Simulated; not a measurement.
# C₃H₆O₂: a torsion, relaxed point by point, part 2 of 3

Aim: a torsion, relaxed point by point, for C₃H₆O₂, with the cost of each level.

Gaussian bases. Earlier steps stand in the parts before.

**12. Turn 40°, wB97M-V/def2-TZVPP**

input.yaml

```yaml
crystal:
  periodic: [false, false, false]
  atoms:
    - { symbol: C, position_ang: [-1.84545053, 0.39763468, 0.28878133] }
    - { symbol: C, position_ang: [-0.93053347, -0.56946119, -0.44220345] }
    - { symbol: O, position_ang: [0.25272736, 0.0796138, -0.93951189] }
    - { symbol: C, position_ang: [1.24219947, 0.23852147, -0.06660499] }
    - { symbol: O, position_ang: [1.23660314, -0.10329916, 1.08042234] }
    - { symbol: H, position_ang: [-2.32426159, -0.09424869, 1.13681302] }
    - { symbol: H, position_ang: [-1.25867356, 1.21571204, 0.70932849] }
    - { symbol: H, position_ang: [-2.60650046, 0.8250668, -0.36418783] }
    - { symbol: H, position_ang: [-1.40216102, -0.99393956, -1.32732919] }
    - { symbol: H, position_ang: [-0.61645573, -1.37963428, 0.21683453] }
    - { symbol: H, position_ang: [2.08575117, 0.73820294, -0.56538317] }
basis:
  gaussian: { orbitals: def2-TZVPP }
hamiltonian:
  xc: { name: wB97M-V }
```

Run with:

```sh
$ dft run input.yaml --threads 4 --pin off --max-ram 10240MiB --backend cpu --events-out ev --progress --plain --runs-dir out
```

Standard output, cut to the lines that bear on the results:

```text
Warning: RAYON_NUM_THREADS=4 ignored (pool sized by the plan → 4); use --threads N
[...]
Functional definition: wB97M-V
[...]
  gx(w, u) = 1 - cx + cx01*u + cx10*w
  gss(w, u) = css00 + css04*u^4 + css10*w + css20*w^2 + css43*w^4*u^3
  gos(w, u) = cos00 + cos10*w + (cos20 + cos21*u)*w^2 + (cos60 + cos61*u)*w^6
[...]
      + integral(e_c_pw_mod_opposite_spin*gos(b97_w_opposite, b97_u_opposite)) + vv10(b, c)
1196 factors; their error is unknown
297 factors; integrals over basis functions are off by at most 9.5e-6 eV
[...]
mean field -7303.15387984 eV, -268.3859548286 hartree, gradient 3.9e-5 eV, S^2 0.000000; 0 other end points of the search recorded, 0 dependent functions left out
reference -7303.15392418 eV, -268.3859564582 hartree; 20, 20 occupied and 219, 219 virtual orbitals, 1196 factors
Total energy: -7303.15392418 eV, -268.3859564582 hartree
```

Run time: 10 s. Hardware: 4 threads of Arm Neoverse N1, shared host; peak memory 0.55 GiB.

**13. Turn 60°, wB97M-V/def2-TZVPP**

input.yaml

```yaml
crystal:
  periodic: [false, false, false]
  atoms:
    - { symbol: C, position_ang: [-1.83046098, 0.39749356, 0.30195134] }
    - { symbol: C, position_ang: [-0.92704246, -0.57504739, -0.44612474] }
    - { symbol: O, position_ang: [0.26193614, 0.06049029, -0.94880549] }
    - { symbol: C, position_ang: [1.23627165, 0.24299693, -0.06365405] }
    - { symbol: O, position_ang: [1.20597726, -0.0653375, 1.09244587] }
    - { symbol: H, position_ang: [-2.03397135, 0.05182916, 1.31538179] }
    - { symbol: H, position_ang: [-1.35031968, 1.37341931, 0.38148655] }
    - { symbol: H, position_ang: [-2.78126837, 0.53889877, -0.21350639] }
    - { symbol: H, position_ang: [-1.4078301, -0.97073559, -1.33927347] }
    - { symbol: H, position_ang: [-0.62429927, -1.40636659, 0.19102582] }
    - { symbol: H, position_ang: [2.09116036, 0.72532254, -0.56018665] }
basis:
  gaussian: { orbitals: def2-TZVPP }
hamiltonian:
  xc: { name: wB97M-V }
```

Run with:

```sh
$ dft run input.yaml --threads 4 --pin off --max-ram 10240MiB --backend cpu --events-out ev --progress --plain --runs-dir out
```

Standard output, cut to the lines that bear on the results:

```text
Warning: RAYON_NUM_THREADS=4 ignored (pool sized by the plan → 4); use --threads N
[...]
[... 1 set-up line as earlier in the session ...]
[...]
  gx(w, u) = 1 - cx + cx01*u + cx10*w
  gss(w, u) = css00 + css04*u^4 + css10*w + css20*w^2 + css43*w^4*u^3
  gos(w, u) = cos00 + cos10*w + (cos20 + cos21*u)*w^2 + (cos60 + cos61*u)*w^6
[...]
      + integral(e_c_pw_mod_opposite_spin*gos(b97_w_opposite, b97_u_opposite)) + vv10(b, c)
1196 factors; their error is unknown
297 factors; integrals over basis functions are off by at most 8.7e-6 eV
[...]
mean field -7303.12139591 eV, -268.3847610662 hartree, gradient 4.5e-5 eV, S^2 0.000000; 0 other end points of the search recorded, 0 dependent functions left out
reference -7303.12144006 eV, -268.3847626889 hartree; 20, 20 occupied and 219, 219 virtual orbitals, 1196 factors
Total energy: -7303.12144006 eV, -268.3847626889 hartree
```

Wall time 11 s (4 threads of Arm Neoverse N1, shared host); peak memory 0.55 GiB.

**14. Turn 80°, wB97M-V/def2-TZVPP**

input.yaml

```yaml
crystal:
  periodic: [false, false, false]
  atoms:
    - { symbol: C, position_ang: [-1.82293913, 0.4036925, 0.3056193] }
    - { symbol: C, position_ang: [-0.92664855, -0.57061964, -0.44073299] }
    - { symbol: O, position_ang: [0.26438806, 0.0620889, -0.94324221] }
    - { symbol: C, position_ang: [1.24197661, 0.23961754, -0.06056545] }
    - { symbol: O, position_ang: [1.2155616, -0.07539284, 1.09378842] }
    - { symbol: H, position_ang: [-1.75436583, 0.27133238, 1.3848851] }
    - { symbol: H, position_ang: [-1.56345104, 1.43248376, 0.05275714] }
    - { symbol: H, position_ang: [-2.86609797, 0.24901977, 0.02185777] }
    - { symbol: H, position_ang: [-1.41147845, -0.94536852, -1.34132266] }
    - { symbol: H, position_ang: [-0.63745421, -1.41506088, 0.18568199] }
    - { symbol: H, position_ang: [2.09577119, 0.72379866, -0.55730912] }
basis:
  gaussian: { orbitals: def2-TZVPP }
hamiltonian:
  xc: { name: wB97M-V }
```

Run with:

```sh
$ dft run input.yaml --threads 4 --pin off --max-ram 10240MiB --backend cpu --events-out ev --progress --plain --runs-dir out
```

Standard output, cut to the lines that bear on the results:

```text
Warning: RAYON_NUM_THREADS=4 ignored (pool sized by the plan → 4); use --threads N
[...]
[... 1 set-up line as earlier in the session ...]
[...]
  gx(w, u) = 1 - cx + cx01*u + cx10*w
  gss(w, u) = css00 + css04*u^4 + css10*w + css20*w^2 + css43*w^4*u^3
  gos(w, u) = cos00 + cos10*w + (cos20 + cos21*u)*w^2 + (cos60 + cos61*u)*w^6
[...]
      + integral(e_c_pw_mod_opposite_spin*gos(b97_w_opposite, b97_u_opposite)) + vv10(b, c)
1196 factors; their error is unknown
297 factors; integrals over basis functions are off by at most 9.1e-6 eV
[...]
mean field -7303.15385813 eV, -268.3859540308 hartree, gradient 5.2e-5 eV, S^2 0.000000; 0 other end points of the search recorded, 0 dependent functions left out
reference -7303.15390248 eV, -268.3859556607 hartree; 20, 20 occupied and 219, 219 virtual orbitals, 1196 factors
Total energy: -7303.15390248 eV, -268.3859556607 hartree
```

Run time: 11 s. Hardware: 4 threads of Arm Neoverse N1, shared host; peak memory 0.55 GiB.

**15. Turn 100°, wB97M-V/def2-TZVPP**

input.yaml

```yaml
crystal:
  periodic: [false, false, false]
  atoms:
    - { symbol: C, position_ang: [-1.83051895, 0.40945173, 0.29789541] }
    - { symbol: C, position_ang: [-0.92890403, -0.56033648, -0.43175171] }
    - { symbol: O, position_ang: [0.25743429, 0.08486533, -0.92838505] }
    - { symbol: C, position_ang: [1.25315405, 0.23069646, -0.05998561] }
    - { symbol: O, position_ang: [1.25370881, -0.12655284, 1.08226556] }
    - { symbol: H, position_ang: [-1.52386672, 0.53664217, 1.336183] }
    - { symbol: H, position_ang: [-1.84444163, 1.37729826, -0.20566106] }
    - { symbol: H, position_ang: [-2.85170257, 0.02005164, 0.30437251] }
    - { symbol: H, position_ang: [-1.41000309, -0.94338269, -1.33177809] }
    - { symbol: H, position_ang: [-0.63895664, -1.39762161, 0.2044826] }
    - { symbol: H, position_ang: [2.09548693, 0.7340847, -0.55730004] }
basis:
  gaussian: { orbitals: def2-TZVPP }
hamiltonian:
  xc: { name: wB97M-V }
```

Run with:

```sh
$ dft run input.yaml --threads 4 --pin off --max-ram 10240MiB --backend cpu --events-out ev --progress --plain --runs-dir out
```

Standard output, cut to the lines that bear on the results:

```text
Warning: RAYON_NUM_THREADS=4 ignored (pool sized by the plan → 4); use --threads N
[...]
[... 1 set-up line as earlier in the session ...]
[...]
  gx(w, u) = 1 - cx + cx01*u + cx10*w
  gss(w, u) = css00 + css04*u^4 + css10*w + css20*w^2 + css43*w^4*u^3
  gos(w, u) = cos00 + cos10*w + (cos20 + cos21*u)*w^2 + (cos60 + cos61*u)*w^6
[...]
      + integral(e_c_pw_mod_opposite_spin*gos(b97_w_opposite, b97_u_opposite)) + vv10(b, c)
1196 factors; their error is unknown
297 factors; integrals over basis functions are off by at most 9.0e-6 eV
[...]
mean field -7303.21618583 eV, -268.3882445314 hartree, gradient 3.3e-5 eV, S^2 0.000000; 0 other end points of the search recorded, 0 dependent functions left out
reference -7303.21623038 eV, -268.3882461686 hartree; 20, 20 occupied and 219, 219 virtual orbitals, 1196 factors
Total energy: -7303.21623038 eV, -268.3882461686 hartree
```

Wall time 10 s (4 threads of Arm Neoverse N1, shared host); peak memory 0.55 GiB.

**16. Turn 0°, PBE-D4/def2-TZVPP**

input.yaml

```yaml
crystal:
  periodic: [false, false, false]
  atoms:
    - { symbol: C, position_ang: [-1.84139595, 0.40266856, 0.29283453] }
    - { symbol: C, position_ang: [-0.93244375, -0.56074176, -0.42927415] }
    - { symbol: O, position_ang: [0.24633715, 0.10037838, -0.92079702] }
    - { symbol: C, position_ang: [1.25247393, 0.23046752, -0.06194977] }
    - { symbol: O, position_ang: [1.27139631, -0.15405848, 1.07126623] }
    - { symbol: H, position_ang: [-2.75747443, -0.11150237, 0.59276342] }
    - { symbol: H, position_ang: [-1.35969378, 0.79126107, 1.19087171] }
    - { symbol: H, position_ang: [-2.1145006, 1.23860499, -0.35402195] }
    - { symbol: H, position_ang: [-1.40811537, -0.96702775, -1.32208092] }
    - { symbol: H, position_ang: [-0.62831506, -1.38155466, 0.22225856] }
    - { symbol: H, position_ang: [2.08520157, 0.74996452, -0.55887065] }
basis:
  gaussian: { orbitals: def2-TZVPP }
hamiltonian:
  xc: pbe
  dispersion: d4
```

Run with:

```sh
$ dft run input.yaml --threads 4 --pin off --max-ram 10240MiB --backend cpu --events-out ev --progress --plain --runs-dir out
```

Standard output, cut to the lines that bear on the results:

```text
Warning: RAYON_NUM_THREADS=4 ignored (pool sized by the plan → 4); use --threads N
[...]
Functional definition: PBE
[...]
1196 factors; their error is unknown
[...]
mean field -7297.48543508 eV, -268.1776433260 hartree, gradient 4.5e-5 eV, S^2 0.000000; 0 other end points of the search recorded, 0 dependent functions left out
reference -7297.48547533 eV, -268.1776448050 hartree; 20, 20 occupied and 219, 219 virtual orbitals, 1196 factors
Total energy: -7297.66293039 eV, -268.1841661584 hartree
```

It took 2.6 s on 4 threads of Arm Neoverse N1, shared host; peak memory 0.26 GiB.

**17. Turn 20°, PBE-D4/def2-TZVPP**

input.yaml

```yaml
crystal:
  periodic: [false, false, false]
  atoms:
    - { symbol: C, position_ang: [-1.84684085, 0.4018833, 0.28401613] }
    - { symbol: C, position_ang: [-0.93323745, -0.56378649, -0.43524636] }
    - { symbol: O, position_ang: [0.24672566, 0.09396802, -0.9281273] }
    - { symbol: C, position_ang: [1.24814908, 0.23386291, -0.06548336] }
    - { symbol: O, position_ang: [1.26194914, -0.13760336, 1.0721842] }
    - { symbol: H, position_ang: [-2.57279218, -0.15134096, 0.88370579] }
    - { symbol: H, position_ang: [-1.26941302, 1.01103171, 0.98143424] }
    - { symbol: H, position_ang: [-2.37274084, 1.06132316, -0.40729208] }
    - { symbol: H, position_ang: [-1.40367726, -0.99077687, -1.32058802] }
    - { symbol: H, position_ang: [-0.62192274, -1.37042367, 0.23022136] }
    - { symbol: H, position_ang: [2.08245606, 0.74927662, -0.56390219] }
basis:
  gaussian: { orbitals: def2-TZVPP }
hamiltonian:
  xc: pbe
  dispersion: d4
```

Run with:

```sh
$ dft run input.yaml --threads 4 --pin off --max-ram 10240MiB --backend cpu --events-out ev --progress --plain --runs-dir out
```

Standard output, cut to the lines that bear on the results:

```text
Warning: RAYON_NUM_THREADS=4 ignored (pool sized by the plan → 4); use --threads N
[...]
[... 1 set-up line as earlier in the session ...]
[...]
1196 factors; their error is unknown
[...]
mean field -7297.45540586 eV, -268.1765397725 hartree, gradient 4.9e-5 eV, S^2 0.000000; 0 other end points of the search recorded, 0 dependent functions left out
reference -7297.45544576 eV, -268.1765412388 hartree; 20, 20 occupied and 219, 219 virtual orbitals, 1196 factors
Total energy: -7297.63294023 eV, -268.1830640401 hartree
```

It took 2.6 s on 4 threads of Arm Neoverse N1, shared host; peak memory 0.27 GiB.

**18. Turn 40°, PBE-D4/def2-TZVPP**

input.yaml

```yaml
crystal:
  periodic: [false, false, false]
  atoms:
    - { symbol: C, position_ang: [-1.84545053, 0.39763468, 0.28878133] }
    - { symbol: C, position_ang: [-0.93053347, -0.56946119, -0.44220345] }
    - { symbol: O, position_ang: [0.25272736, 0.0796138, -0.93951189] }
    - { symbol: C, position_ang: [1.24219947, 0.23852147, -0.06660499] }
    - { symbol: O, position_ang: [1.23660314, -0.10329916, 1.08042234] }
    - { symbol: H, position_ang: [-2.32426159, -0.09424869, 1.13681302] }
    - { symbol: H, position_ang: [-1.25867356, 1.21571204, 0.70932849] }
    - { symbol: H, position_ang: [-2.60650046, 0.8250668, -0.36418783] }
    - { symbol: H, position_ang: [-1.40216102, -0.99393956, -1.32732919] }
    - { symbol: H, position_ang: [-0.61645573, -1.37963428, 0.21683453] }
    - { symbol: H, position_ang: [2.08575117, 0.73820294, -0.56538317] }
basis:
  gaussian: { orbitals: def2-TZVPP }
hamiltonian:
  xc: pbe
  dispersion: d4
```

Run with:

```sh
$ dft run input.yaml --threads 4 --pin off --max-ram 10240MiB --backend cpu --events-out ev --progress --plain --runs-dir out
```

Standard output, cut to the lines that bear on the results:

```text
Warning: RAYON_NUM_THREADS=4 ignored (pool sized by the plan → 4); use --threads N
[...]
[... 1 set-up line as earlier in the session ...]
[...]
1196 factors; their error is unknown
[...]
mean field -7297.39233619 eV, -268.1742220049 hartree, gradient 4.6e-5 eV, S^2 0.000000; 0 other end points of the search recorded, 0 dependent functions left out
reference -7297.39237620 eV, -268.1742234753 hartree; 20, 20 occupied and 219, 219 virtual orbitals, 1196 factors
Total energy: -7297.57019495 eV, -268.1807581938 hartree
```

It took 2.7 s on 4 threads of Arm Neoverse N1, shared host; peak memory 0.26 GiB.

**19. Turn 60°, PBE-D4/def2-TZVPP**

input.yaml

```yaml
crystal:
  periodic: [false, false, false]
  atoms:
    - { symbol: C, position_ang: [-1.83046098, 0.39749356, 0.30195134] }
    - { symbol: C, position_ang: [-0.92704246, -0.57504739, -0.44612474] }
    - { symbol: O, position_ang: [0.26193614, 0.06049029, -0.94880549] }
    - { symbol: C, position_ang: [1.23627165, 0.24299693, -0.06365405] }
    - { symbol: O, position_ang: [1.20597726, -0.0653375, 1.09244587] }
    - { symbol: H, position_ang: [-2.03397135, 0.05182916, 1.31538179] }
    - { symbol: H, position_ang: [-1.35031968, 1.37341931, 0.38148655] }
    - { symbol: H, position_ang: [-2.78126837, 0.53889877, -0.21350639] }
    - { symbol: H, position_ang: [-1.4078301, -0.97073559, -1.33927347] }
    - { symbol: H, position_ang: [-0.62429927, -1.40636659, 0.19102582] }
    - { symbol: H, position_ang: [2.09116036, 0.72532254, -0.56018665] }
basis:
  gaussian: { orbitals: def2-TZVPP }
hamiltonian:
  xc: pbe
  dispersion: d4
```

Run with:

```sh
$ dft run input.yaml --threads 4 --pin off --max-ram 10240MiB --backend cpu --events-out ev --progress --plain --runs-dir out
```

Standard output, cut to the lines that bear on the results:

```text
Warning: RAYON_NUM_THREADS=4 ignored (pool sized by the plan → 4); use --threads N
[...]
[... 1 set-up line as earlier in the session ...]
[...]
1196 factors; their error is unknown
[...]
mean field -7297.35835388 eV, -268.1729731780 hartree, gradient 5.4e-5 eV, S^2 0.000000; 0 other end points of the search recorded, 0 dependent functions left out
reference -7297.35839389 eV, -268.1729746484 hartree; 20, 20 occupied and 219, 219 virtual orbitals, 1196 factors
Total energy: -7297.53681641 eV, -268.1795315549 hartree
```

Run time: 2.7 s. Hardware: 4 threads of Arm Neoverse N1, shared host; peak memory 0.27 GiB.

**20. Turn 80°, PBE-D4/def2-TZVPP**

input.yaml

```yaml
crystal:
  periodic: [false, false, false]
  atoms:
    - { symbol: C, position_ang: [-1.82293913, 0.4036925, 0.3056193] }
    - { symbol: C, position_ang: [-0.92664855, -0.57061964, -0.44073299] }
    - { symbol: O, position_ang: [0.26438806, 0.0620889, -0.94324221] }
    - { symbol: C, position_ang: [1.24197661, 0.23961754, -0.06056545] }
    - { symbol: O, position_ang: [1.2155616, -0.07539284, 1.09378842] }
    - { symbol: H, position_ang: [-1.75436583, 0.27133238, 1.3848851] }
    - { symbol: H, position_ang: [-1.56345104, 1.43248376, 0.05275714] }
    - { symbol: H, position_ang: [-2.86609797, 0.24901977, 0.02185777] }
    - { symbol: H, position_ang: [-1.41147845, -0.94536852, -1.34132266] }
    - { symbol: H, position_ang: [-0.63745421, -1.41506088, 0.18568199] }
    - { symbol: H, position_ang: [2.09577119, 0.72379866, -0.55730912] }
basis:
  gaussian: { orbitals: def2-TZVPP }
hamiltonian:
  xc: pbe
  dispersion: d4
```

Run with:

```sh
$ dft run input.yaml --threads 4 --pin off --max-ram 10240MiB --backend cpu --events-out ev --progress --plain --runs-dir out
```

Standard output, cut to the lines that bear on the results:

```text
Warning: RAYON_NUM_THREADS=4 ignored (pool sized by the plan → 4); use --threads N
[...]
[... 1 set-up line as earlier in the session ...]
[...]
1196 factors; their error is unknown
[...]
mean field -7297.39224416 eV, -268.1742186228 hartree, gradient 5.0e-5 eV, S^2 0.000000; 0 other end points of the search recorded, 0 dependent functions left out
reference -7297.39228438 eV, -268.1742201007 hartree; 20, 20 occupied and 219, 219 virtual orbitals, 1196 factors
Total energy: -7297.57063279 eV, -268.1807742839 hartree
```

Run time: 2.6 s. Hardware: 4 threads of Arm Neoverse N1, shared host; peak memory 0.26 GiB.

**21. Turn 100°, PBE-D4/def2-TZVPP**

input.yaml

```yaml
crystal:
  periodic: [false, false, false]
  atoms:
    - { symbol: C, position_ang: [-1.83051895, 0.40945173, 0.29789541] }
    - { symbol: C, position_ang: [-0.92890403, -0.56033648, -0.43175171] }
    - { symbol: O, position_ang: [0.25743429, 0.08486533, -0.92838505] }
    - { symbol: C, position_ang: [1.25315405, 0.23069646, -0.05998561] }
    - { symbol: O, position_ang: [1.25370881, -0.12655284, 1.08226556] }
    - { symbol: H, position_ang: [-1.52386672, 0.53664217, 1.336183] }
    - { symbol: H, position_ang: [-1.84444163, 1.37729826, -0.20566106] }
    - { symbol: H, position_ang: [-2.85170257, 0.02005164, 0.30437251] }
    - { symbol: H, position_ang: [-1.41000309, -0.94338269, -1.33177809] }
    - { symbol: H, position_ang: [-0.63895664, -1.39762161, 0.2044826] }
    - { symbol: H, position_ang: [2.09548693, 0.7340847, -0.55730004] }
basis:
  gaussian: { orbitals: def2-TZVPP }
hamiltonian:
  xc: pbe
  dispersion: d4
```

Run with:

```sh
$ dft run input.yaml --threads 4 --pin off --max-ram 10240MiB --backend cpu --events-out ev --progress --plain --runs-dir out
```

Standard output, cut to the lines that bear on the results:

```text
Warning: RAYON_NUM_THREADS=4 ignored (pool sized by the plan → 4); use --threads N
[...]
[... 1 set-up line as earlier in the session ...]
[...]
1196 factors; their error is unknown
[...]
mean field -7297.45675948 eV, -268.1765895171 hartree, gradient 5.0e-5 eV, S^2 0.000000; 0 other end points of the search recorded, 0 dependent functions left out
reference -7297.45679986 eV, -268.1765910010 hartree; 20, 20 occupied and 219, 219 virtual orbitals, 1196 factors
Total energy: -7297.63452053 eV, -268.1831221150 hartree
```

Run time: 2.6 s. Hardware: 4 threads of Arm Neoverse N1, shared host; peak memory 0.27 GiB.

**22. Turn 0°, B2PLYP/def2-TZVPP**

input.yaml

```yaml
crystal:
  periodic: [false, false, false]
  atoms:
    - { symbol: C, position_ang: [-1.84139595, 0.40266856, 0.29283453] }
    - { symbol: C, position_ang: [-0.93244375, -0.56074176, -0.42927415] }
    - { symbol: O, position_ang: [0.24633715, 0.10037838, -0.92079702] }
    - { symbol: C, position_ang: [1.25247393, 0.23046752, -0.06194977] }
    - { symbol: O, position_ang: [1.27139631, -0.15405848, 1.07126623] }
    - { symbol: H, position_ang: [-2.75747443, -0.11150237, 0.59276342] }
    - { symbol: H, position_ang: [-1.35969378, 0.79126107, 1.19087171] }
    - { symbol: H, position_ang: [-2.1145006, 1.23860499, -0.35402195] }
    - { symbol: H, position_ang: [-1.40811537, -0.96702775, -1.32208092] }
    - { symbol: H, position_ang: [-0.62831506, -1.38155466, 0.22225856] }
    - { symbol: H, position_ang: [2.08520157, 0.74996452, -0.55887065] }
basis:
  gaussian: { orbitals: def2-TZVPP }
hamiltonian:
  xc: { name: B2PLYP }
```

Run with:

```sh
$ dft run input.yaml --threads 4 --pin off --max-ram 10240MiB --backend cpu --events-out ev --progress --plain --runs-dir out
```

Standard output, cut to the lines that bear on the results:

```text
Warning: RAYON_NUM_THREADS=4 ignored (pool sized by the plan → 4); use --threads N
[...]
Functional definition: B2PLYP
[...]
1443 factors; integrals over basis functions are off by at most 9.5e-4 eV
[...]
mean field -7291.85314469 eV, -267.9706604716 hartree, gradient 2.7e-6 eV, S^2 0.000000; 0 other end points of the search recorded, 0 dependent functions left out
5 core orbitals not correlated: weight in the atoms' cores, before any rotation towards them, 1.000 or more for the frozen orbitals, at most 0.000 for the correlated occupied ones
reference -7291.85330890 eV, -267.9706665063 hartree; 15, 15 occupied and 219, 219 virtual orbitals, 1443 factors
second order -32.00635697 eV of doubles, -0.00000000 eV of singles
Total energy: -7300.49502528 eV, -268.2882437258 hartree
```

Wall time 7.3 s (4 threads of Arm Neoverse N1, shared host); peak memory 0.6 GiB.

(Continued in part 3 of 3.)
